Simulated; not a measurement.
# C3H6O2: relaxing the atoms, harmonic vibrations, saddle search and single point, part 2 of 2

Aim: for C3H6O2, 7 runs in a chain (relaxing the atoms, harmonic vibrations, saddle search and single point).

DFT B3LYP+D3(BJ), Gaussian basis cc-pV(T+d)Z. The steps go on from the part before.

## Step 6: Single point

It takes the final geometry of step 2: a group of atoms is turned.

input.yaml reads:

```yaml
crystal:
  periodic: [false, false, false]
  atoms:
    - { symbol: C, position_ang: [1.83368889, 0.06529108, -0.07918811] }
    - { symbol: C, position_ang: [0.41637388, -0.42348202, 0.03928182] }
    - { symbol: O, position_ang: [0.07954628, -1.56822596, 0.2018716] }
    - { symbol: O, position_ang: [-0.4569447, 0.60093288, -0.06093154] }
    - { symbol: C, position_ang: [-1.84370578, 0.24250595, 0.03935218] }
    - { symbol: H, position_ang: [2.38278641, -0.16302051, 0.83409794] }
    - { symbol: H, position_ang: [1.84397435, 1.14805156, -0.20267191] }
    - { symbol: H, position_ang: [2.31102867, -0.41090078, -0.92944006] }
    - { symbol: H, position_ang: [-2.11647727, -0.45224529, -0.75299262] }
    - { symbol: H, position_ang: [-2.04885587, -0.22293415, 1.00173083] }
    - { symbol: H, position_ang: [-2.3948265, 1.17224525, -0.06090959] }
basis:
  gaussian: { orbitals: "cc-pV(T+d)Z.json" }
hamiltonian:
  xc: { name: B3LYP }
  dispersion: d3bj
accuracy: high
```

Command:

```sh
> dft run input.yaml --threads 4 --pin off --max-ram 16384MiB --backend cpu --events-out ev --progress --plain --runs-dir out
```

Output, shortened:

```text
Warning: RAYON_NUM_THREADS=4 ignored (pool sized by the plan → 4); use --threads N
Engine: dft, x86_64-unknown-linux-gnu
Functional definition: B3LYP
  parameter a0 = 0.2
  parameter ax = 0.72
  parameter ac = 0.81
  exchange = (1 - a0 - ax)*slater_x + ax*b88_x + a0*exact_x
  correlation = (1 - ac)*vwn_rpa_c + ac*lyp_c
4273 factors; integrals over basis functions are off by at most 1.1e-8 eV
mean field evaluation 1: about -7296.9818 eV, gradient 6.9e1 eV
mean field evaluation 2: about -7290.8718 eV, gradient 9.0e1 eV
mean field evaluation 4: about -7305.9098 eV, gradient 4.7e0 eV
mean field evaluation 8: about -7306.1215 eV, gradient 8.4e-1 eV
mean field evaluation 16: about -7306.1228 eV, gradient 2.2e-4 eV
mean field -7306.12280679 eV, -268.4950608815 hartree, gradient 6.3e-8 eV, S^2 0.000000; 0 other end points of the search recorded, 0 dependent functions left out
reference -7306.12284961 eV, -268.4950624553 hartree; 20, 20 occupied and 214, 214 virtual orbitals, 4273 factors
Total energy: -7306.42227988 eV, -268.5060663146 hartree
```

It took 11 s on 4 threads of Intel Xeon Platinum 8488C (Sapphire Rapids), shared host; peak memory 1.6 GiB.

## Step 7: Saddle search

It takes the final geometry of step 2: a group of atoms is turned.

input.yaml reads:

```yaml
crystal:
  periodic: [false, false, false]
  atoms:
    - { symbol: C, position_ang: [1.83368889, 0.06529108, -0.07918811] }
    - { symbol: C, position_ang: [0.41637388, -0.42348202, 0.03928182] }
    - { symbol: O, position_ang: [0.07954628, -1.56822596, 0.2018716] }
    - { symbol: O, position_ang: [-0.4569447, 0.60093288, -0.06093154] }
    - { symbol: C, position_ang: [-1.84370578, 0.24250595, 0.03935218] }
    - { symbol: H, position_ang: [2.04173768, 0.79433055, 0.70371853] }
    - { symbol: H, position_ang: [1.97469198, 0.56693033, -1.03637174] }
    - { symbol: H, position_ang: [2.51477142, -0.77534865, 0.00442864] }
    - { symbol: H, position_ang: [-1.95102414, -0.8317264, 0.17864137] }
    - { symbol: H, position_ang: [-2.31042988, 0.75471216, 0.87882054] }
    - { symbol: H, position_ang: [-2.29541196, 0.55358466, -0.89734052] }
basis:
  gaussian: { orbitals: "cc-pV(T+d)Z.json" }
hamiltonian:
  xc: { name: B3LYP }
  dispersion: d3bj
accuracy: high
saddle:
  mode_guess:
    - [0.0, 0.0, 0.0]
    - [0.0, 0.0, 0.0]
    - [0.0, 0.0, 0.0]
    - [0.0, 0.0, 0.0]
    - [0.0, 0.0, 0.0]
    - [0.0, 0.0, 0.0]
    - [0.0, 0.0, 0.0]
    - [0.0, 0.0, 0.0]
    - [0.04639, 0.10706, 1.01848]
    - [-0.25738, 0.76604, -0.63077]
    - [0.22422, -0.92788, -0.41204]
  f_tol: 0.001
```

Command:

```sh
> dft run input.yaml --threads 4 --pin off --max-ram 16384MiB --backend cpu --events-out ev --progress --plain --runs-dir out
```

Output, shortened:

```text
Warning: RAYON_NUM_THREADS=4 ignored (pool sized by the plan → 4); use --threads N
[...]
[... 1 set-up line as earlier in the session ...]
[...]
4653 factors; integrals over basis functions are off by at most 1.9e-9 eV
[...]
mean field -7306.08568293 eV, -268.4936966051 hartree, gradient 5.6e-9 eV, S^2 0.000000; 0 other end points of the search recorded, 0 dependent functions left out
[...]
reference -7306.08572511 eV, -268.4936981550 hartree; 20, 20 occupied and 214, 214 virtual orbitals, 4653 factors
[...]
4653 factors; integrals over basis functions are off by at most 1.9e-9 eV
[...]
mean field -7306.08541077 eV, -268.4936866032 hartree, gradient 1.5e-8 eV, S^2 0.000000; 0 other end points of the search recorded, 0 dependent functions left out
[...]
reference -7306.08545295 eV, -268.4936881533 hartree; 20, 20 occupied and 214, 214 virtual orbitals, 4653 factors
[...]
4653 factors; integrals over basis functions are off by at most 1.9e-9 eV
[...]
reference -7306.10390714 eV, -268.4943663321 hartree; 20, 20 occupied and 214, 214 virtual orbitals, 4653 factors
saddle search: the rotation starts from a random direction (saddle.seed = 0)
[...]
4653 factors; integrals over basis functions are off by at most 1.9e-9 eV
mean field -7306.10873899 eV, -268.4945438994 hartree, gradient 2.1e-8 eV, S^2 0.000000; 0 other end points of the search recorded, 0 dependent functions left out
[...]
reference -7306.10878123 eV, -268.4945454520 hartree; 20, 20 occupied and 214, 214 virtual orbitals, 4653 factors
[...]
4653 factors; integrals over basis functions are off by at most 1.9e-9 eV
mean field -7306.10967481 eV, -268.4945782902 hartree, gradient 1.5e-8 eV, S^2 0.000000; 0 other end points of the search recorded, 0 dependent functions left out
[...]
reference -7306.10971708 eV, -268.4945798437 hartree; 20, 20 occupied and 214, 214 virtual orbitals, 4653 factors
[...]
4653 factors; integrals over basis functions are off by at most 1.9e-9 eV
[...]
```

## Step 8: More of the same log

Output, continued, shortened:

```text
mean field -7306.10950259 eV, -268.4945719611 hartree, gradient 2.3e-8 eV, S^2 0.000000; 0 other end points of the search recorded, 0 dependent functions left out
[...]
reference -7306.10954483 eV, -268.4945735135 hartree; 20, 20 occupied and 214, 214 virtual orbitals, 4653 factors
[...]
4653 factors; integrals over basis functions are off by at most 1.9e-9 eV
mean field -7306.10960021 eV, -268.4945755487 hartree, gradient 2.8e-8 eV, S^2 0.000000; 0 other end points of the search recorded, 0 dependent functions left out
[...]
reference -7306.10964245 eV, -268.4945771010 hartree; 20, 20 occupied and 214, 214 virtual orbitals, 4653 factors
[...]
4653 factors; integrals over basis functions are off by at most 1.9e-9 eV
mean field -7306.10948379 eV, -268.4945712704 hartree, gradient 1.5e-8 eV, S^2 0.000000; 0 other end points of the search recorded, 0 dependent functions left out
[...]
4653 factors; integrals over basis functions are off by at most 1.9e-9 eV
mean field -7306.10987533 eV, -268.4945856593 hartree, gradient 2.3e-8 eV, S^2 0.000000; 0 other end points of the search recorded, 0 dependent functions left out
[...]
reference -7306.10991758 eV, -268.4945872118 hartree; 20, 20 occupied and 214, 214 virtual orbitals, 4653 factors
[...]
4653 factors; integrals over basis functions are off by at most 1.9e-9 eV
mean field -7306.10994516 eV, -268.4945882256 hartree, gradient 1.4e-8 eV, S^2 0.000000; 0 other end points of the search recorded, 0 dependent functions left out
[...]
reference -7306.10998741 eV, -268.4945897781 hartree; 20, 20 occupied and 214, 214 virtual orbitals, 4653 factors
[...]
4653 factors; integrals over basis functions are off by at most 1.9e-9 eV
mean field -7306.11001308 eV, -268.4945907213 hartree, gradient 1.5e-8 eV, S^2 0.000000; 0 other end points of the search recorded, 0 dependent functions left out
[...]
reference -7306.11005532 eV, -268.4945922739 hartree; 20, 20 occupied and 214, 214 virtual orbitals, 4653 factors
```

## Step 9: The log goes on

The log, continued, shortened:

```text
[...]
4653 factors; integrals over basis functions are off by at most 1.9e-9 eV
[...]
mean field -7306.10998825 eV, -268.4945898089 hartree, gradient 2.1e-8 eV, S^2 0.000000; 0 other end points of the search recorded, 0 dependent functions left out
[...]
reference -7306.11003050 eV, -268.4945913616 hartree; 20, 20 occupied and 214, 214 virtual orbitals, 4653 factors
[...]
4653 factors; integrals over basis functions are off by at most 1.9e-9 eV
mean field -7306.10986961 eV, -268.4945854492 hartree, gradient 2.2e-8 eV, S^2 0.000000; 0 other end points of the search recorded, 0 dependent functions left out
[...]
reference -7306.10991187 eV, -268.4945870019 hartree; 20, 20 occupied and 214, 214 virtual orbitals, 4653 factors
[...]
4653 factors; integrals over basis functions are off by at most 1.9e-9 eV
mean field -7306.10984034 eV, -268.4945843733 hartree, gradient 2.3e-8 eV, S^2 0.000000; 0 other end points of the search recorded, 0 dependent functions left out
[...]
WARN: saddle search: converged after 16 steps; from 5 of them it moved with no negative curvature along its mode to follow; the point found lies 0.057 Å from the start (the largest move of one atom). A search that has climbed so is the less sure of closing on the saddle that was meant: [...]
Total energy: -7306.40754144 eV, -268.5055246870 hartree
Atom 0 at     1.834880     0.068259    -0.075246 Å, force    -0.000112     0.000203    -0.000025 eV/Å
Atom 1 at     0.427890    -0.451216     0.040419 Å, force     0.000103    -0.000254     0.000334 eV/Å
Atom 2 at     0.123613    -1.604915     0.199401 Å, force    -0.000083    -0.000083    -0.000080 eV/Å
Atom 3 at    -0.458017     0.565343    -0.059575 Å, force     0.000307    -0.000011    -0.000039 eV/Å
Atom 4 at    -1.855535     0.244223     0.030276 Å, force     0.000003     0.000039    -0.000200 eV/Å
Atom 5 at     2.025617     0.799603     0.709835 Å, force    -0.000107     0.000091    -0.000072 eV/Å
Atom 6 at     1.965110     0.575792    -1.030780 Å, force     0.000213     0.000031     0.000042 eV/Å
Atom 7 at     2.534030    -0.757565     0.006676 Å, force    -0.000163    -0.000057    -0.000150 eV/Å
Atom 8 at    -1.990212    -0.823917     0.172676 Å, force     0.000067     0.000009     0.000142 eV/Å
Atom 9 at    -2.271458     0.795682     0.871071 Å, force    -0.000148    -0.000042    -0.000011 eV/Å
Atom 10 at    -2.332626     0.568216    -0.892470 Å, force    -0.000078     0.000072     0.000059 eV/Å
Dipole moment:    -0.030132     0.384964    -0.048466 e Å
```

It took 30 min on 4 threads of Intel Xeon Platinum 8488C (Sapphire Rapids), shared host; peak memory 1.9 GiB.

## Step 10: Harmonic vibrations

It takes the final geometry of step 7.

input.yaml reads:

```yaml
crystal:
  periodic: [false, false, false]
  atoms:
    - { symbol: C, position_ang: [1.83488037, 0.06825899, -0.07524597] }
    - { symbol: C, position_ang: [0.42789044, -0.45121644, 0.04041931] }
    - { symbol: O, position_ang: [0.12361346, -1.60491451, 0.19940095] }
    - { symbol: O, position_ang: [-0.45801694, 0.56534277, -0.05957549] }
    - { symbol: C, position_ang: [-1.85553511, 0.24422303, 0.03027558] }
    - { symbol: H, position_ang: [2.02561697, 0.79960333, 0.70983512] }
    - { symbol: H, position_ang: [1.96511043, 0.5757921, -1.03078008] }
    - { symbol: H, position_ang: [2.53402962, -0.75756504, 0.00667608] }
    - { symbol: H, position_ang: [-1.99021172, -0.82391723, 0.17267603] }
    - { symbol: H, position_ang: [-2.27145793, 0.79568185, 0.87107118] }
    - { symbol: H, position_ang: [-2.33262591, 0.56821574, -0.89246995] }
basis:
  gaussian: { orbitals: "cc-pV(T+d)Z.json" }
hamiltonian:
  xc: { name: B3LYP }
  dispersion: d3bj
accuracy: high
phonons: {}
```

Command:

```sh
> dft run input.yaml --threads 4 --pin off --max-ram 16384MiB --backend cpu --events-out ev --progress --plain --runs-dir out
```

Output, shortened:

```text
Warning: RAYON_NUM_THREADS=4 ignored (pool sized by the plan → 4); use --threads N
[...]
[... 1 set-up line as earlier in the session ...]
[...]
4657 factors; integrals over basis functions are off by at most 1.7e-9 eV
[...]
mean field -7306.11024430 eV, -268.4945992187 hartree, gradient 7.6e-8 eV, S^2 0.000000; 0 other end points of the search recorded, 0 dependent functions left out
[...]
reference -7306.11028666 eV, -268.4946007755 hartree; 20, 20 occupied and 214, 214 virtual orbitals, 4657 factors
[...]
4657 factors; integrals over basis functions are off by at most 1.7e-9 eV
[...]
mean field -7306.11013092 eV, -268.4945950520 hartree, gradient 1.1e-8 eV, S^2 0.000000; 0 other end points of the search recorded, 0 dependent functions left out
[...]
reference -7306.11017329 eV, -268.4945966091 hartree; 20, 20 occupied and 214, 214 virtual orbitals, 4657 factors
[...]
4657 factors; integrals over basis functions are off by at most 1.7e-9 eV
[...]
4657 factors; integrals over basis functions are off by at most 1.7e-9 eV
mean field -7306.11024827 eV, -268.4945993644 hartree, gradient 2.3e-8 eV, S^2 0.000000; 0 other end points of the search recorded, 0 dependent functions left out
[...]
reference -7306.11029063 eV, -268.4946009212 hartree; 20, 20 occupied and 214, 214 virtual orbitals, 4657 factors
[...]
4657 factors; integrals over basis functions are off by at most 1.7e-9 eV
mean field -7306.11020594 eV, -268.4945978089 hartree, gradient 2.2e-8 eV, S^2 0.000000; 0 other end points of the search recorded, 0 dependent functions left out
[...]
reference -7306.11024830 eV, -268.4945993656 hartree; 20, 20 occupied and 214, 214 virtual orbitals, 4657 factors
[...]
4657 factors; integrals over basis functions are off by at most 1.7e-9 eV
[...]
mean field -7306.11020172 eV, -268.4945976538 hartree, gradient 8.0e-9 eV, S^2 0.000000; 0 other end points of the search recorded, 0 dependent functions left out
[...]
reference -7306.11024408 eV, -268.4945992105 hartree; 20, 20 occupied and 214, 214 virtual orbitals, 4657 factors
```

## Step 11: More of the same log: ts4-vib

Output, continued, shortened:

```text
[...]
4657 factors; integrals over basis functions are off by at most 1.7e-9 eV
mean field -7306.11017969 eV, -268.4945968442 hartree, gradient 9.0e-9 eV, S^2 0.000000; 0 other end points of the search recorded, 0 dependent functions left out
[...]
reference -7306.11022205 eV, -268.4945984010 hartree; 20, 20 occupied and 214, 214 virtual orbitals, 4657 factors
[...]
4657 factors; integrals over basis functions are off by at most 1.7e-9 eV
mean field -7306.11019020 eV, -268.4945972305 hartree, gradient 2.7e-8 eV, S^2 0.000000; 0 other end points of the search recorded, 0 dependent functions left out
[...]
reference -7306.11023256 eV, -268.4945987873 hartree; 20, 20 occupied and 214, 214 virtual orbitals, 4657 factors
[...]
4657 factors; integrals over basis functions are off by at most 1.7e-9 eV
mean field -7306.11017872 eV, -268.4945968086 hartree, gradient 9.1e-9 eV, S^2 0.000000; 0 other end points of the search recorded, 0 dependent functions left out
[...]
WARN: phonons: modes at or below zero, which the zero-point energy, F, S and C_V leave out: 1, the lowest at -105.16 cm⁻¹. A minimum has none, and a first-order saddle one
[...]
Atom 3 at    -0.458017     0.565343    -0.059575 Å, force     0.000279     0.000006    -0.000039 eV/Å
Atom 4 at    -1.855535     0.244223     0.030276 Å, force     0.000013     0.000042    -0.000201 eV/Å
Atom 5 at     2.025617     0.799603     0.709835 Å, force    -0.000107     0.000091    -0.000072 eV/Å
Atom 6 at     1.965110     0.575792    -1.030780 Å, force     0.000214     0.000031     0.000042 eV/Å
Atom 7 at     2.534030    -0.757565     0.006676 Å, force    -0.000163    -0.000058    -0.000151 eV/Å
Atom 8 at    -1.990212    -0.823917     0.172676 Å, force     0.000085     0.000011     0.000141 eV/Å
Atom 9 at    -2.271458     0.795682     0.871071 Å, force    -0.000149    -0.000041    -0.000012 eV/Å
Atom 10 at    -2.332626     0.568216    -0.892470 Å, force    -0.000080     0.000073     0.000059 eV/Å
Dipole moment:    -0.030133     0.384964    -0.048466 e Å
Vibrations: -105.16 51.63 170.80 306.95 437.62 603.65 644.77 845.40 988.67 1067.91 1068.63 1177.45 1202.52 1264.32 1398.65 1458.36 1473.01 1479.02 1500.98 1505.98 1806.34 3051.63 3053.30 3110.50 3119.91 3150.10 3158.07 cm⁻¹, zero-point energy 2.423654 eV
```

Run time: 16 min. Hardware: 4 threads of Intel Xeon Platinum 8488C (Sapphire Rapids), shared host; peak memory 1.9 GiB.

Harmonic frequencies from the force constants, with rigid motions projected out (i: imaginary):

```tsv
mode	cm⁻¹
1	105i
2	52
3	171
4	307
5	438
6	604
7	645
8	846
9	989
10	1068
11	1069
12	1178
13	1203
14	1265
15	1399
16	1459
17	1473
18	1479
19	1501
20	1506
21	1807
22	3052
23	3054
24	3111
25	3120
26	3150
27	3158
```

## Step 12: Single point

It takes the final geometry of step 2: a group of atoms is turned.

input.yaml reads:

```yaml
crystal:
  periodic: [false, false, false]
  atoms:
    - { symbol: C, position_ang: [1.83368889, 0.06529108, -0.07918811] }
    - { symbol: C, position_ang: [0.41637388, -0.42348202, 0.03928182] }
    - { symbol: O, position_ang: [0.07954628, -1.56822596, 0.2018716] }
    - { symbol: O, position_ang: [-0.4569447, 0.60093288, -0.06093154] }
    - { symbol: C, position_ang: [-1.84370578, 0.24250595, 0.03935218] }
    - { symbol: H, position_ang: [2.04173768, 0.79433055, 0.70371853] }
    - { symbol: H, position_ang: [1.97469198, 0.56693033, -1.03637174] }
    - { symbol: H, position_ang: [2.51477142, -0.77534865, 0.00442864] }
    - { symbol: H, position_ang: [-1.95102414, -0.8317264, 0.17864137] }
    - { symbol: H, position_ang: [-2.31042988, 0.75471216, 0.87882054] }
    - { symbol: H, position_ang: [-2.29541196, 0.55358466, -0.89734052] }
basis:
  gaussian: { orbitals: "cc-pV(T+d)Z.json" }
hamiltonian:
  xc: { name: B3LYP }
  dispersion: d3bj
accuracy: high
```

Command:

```sh
> dft run input.yaml --threads 4 --pin off --max-ram 16384MiB --backend cpu --events-out ev --progress --plain --runs-dir out
```

Output, shortened:

```text
Warning: RAYON_NUM_THREADS=4 ignored (pool sized by the plan → 4); use --threads N
[... 7 set-up lines as earlier in the session ...]
4281 factors; integrals over basis functions are off by at most 8.2e-9 eV
mean field evaluation 1: about -7297.0145 eV, gradient 6.9e1 eV
mean field evaluation 2: about -7291.2073 eV, gradient 8.9e1 eV
mean field evaluation 4: about -7305.8748 eV, gradient 4.7e0 eV
mean field evaluation 8: about -7306.0844 eV, gradient 8.4e-1 eV
mean field evaluation 16: about -7306.0857 eV, gradient 5.0e-5 eV
mean field -7306.08568293 eV, -268.4936966051 hartree, gradient 4.6e-8 eV, S^2 0.000000; 0 other end points of the search recorded, 0 dependent functions left out
reference -7306.08572511 eV, -268.4936981550 hartree; 20, 20 occupied and 214, 214 virtual orbitals, 4281 factors
Total energy: -7306.38439000 eV, -268.5046738872 hartree
```

Run time: 11 s. Hardware: 4 threads of Intel Xeon Platinum 8488C (Sapphire Rapids), shared host; peak memory 1.6 GiB.

## Step 13: Results

What follows sums up all 2 parts.

| step | energy above the lowest (eV) | charge | 2S+1 typed | ⟨S²⟩ | dipole (D) | time |
| --- | --- | --- | --- | --- | --- | --- |
| 2 | 0.000 | 0 | 1 | 0.00 | 1.85 | 2.2 min |
| 3 | 0.000 | 0 | 1 | 0.00 | 1.85 | 15 min |
| 6 | 0.020 | 0 | 1 | 0.00 | n/a | 11 s |
| 7 | 0.035 | 0 | 1 | 0.00 | 1.87 | 30 min |
| 10 | 0.035 | 0 | 1 | 0.00 | 1.87 | 16 min |
| 12 | 0.058 | 0 | 1 | 0.00 | n/a | 11 s |

```
                      quantity              value
 harmonic frequencies (step 3)    50 to 3158 cm⁻¹
    zero-point energy (step 3)           2.432 eV
harmonic frequencies (step 10)  -105 to 3158 cm⁻¹
   zero-point energy (step 10)           2.424 eV
```

The saddle points lie 0.035 eV (B3LYP+D3(BJ), Gaussian basis cc-pV(T+d)Z) above the lowest structure of their level, without zero-point energy. In step 3 all modes are real: a minimum. In step 10 one mode is imaginary: a first-order saddle point.
